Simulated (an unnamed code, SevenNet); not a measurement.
# Lattice parameter a of cubic perovskite CsSnBr₃ at several levels of theory

No measured value is used here.

```csv
level (code),value (Å)
SevenNet-0 (SevenNet),5.895
SevenNet-l3i5 (SevenNet),…
LDA (unnamed code),…
PBE (unnamed code),5.896
PBE+SOC (unnamed code),5.896
PBEsol (unnamed code),5.765
PBEsol+SOC (unnamed code),5.760
PBE-D3(BJ) (unnamed code),5.813
PBE-D4 (unnamed code),…
rVV10 (unnamed code),…
HSE06 (unnamed code),5.872
PBE0 (unnamed code),5.873
```

Problem. Fill in the missing entries.

Solution. 
- SevenNet-l3i5 (SevenNet), value (Å): 5.887
- LDA (unnamed code), value (Å): 5.665
- PBE-D4 (unnamed code), value (Å): 5.818
- rVV10 (unnamed code), value (Å): 5.839

SevenNet-0, SevenNet-l3i5, LDA, PBE, PBE+SOC, PBEsol, PBEsol+SOC, PBE-D3(BJ), PBE-D4, rVV10, HSE06, PBE0: the relaxation could not lower the start's symmetry, so the cell can be a saddle point above a distorted one. Cutoffs and k meshes differ between the levels. For dispersion-corrected PBE, the code warned that an interatomic distance lies near a switch of the dispersion term, which can move the cell. The unnamed code's density-functional and Hartree–Fock values are scalar-relativistic unless marked +SOC, with PAW data made under PBE.

Machine-learned potentials (SevenNet-0, SevenNet-l3i5) are trained on DFT data, which may include these solids.
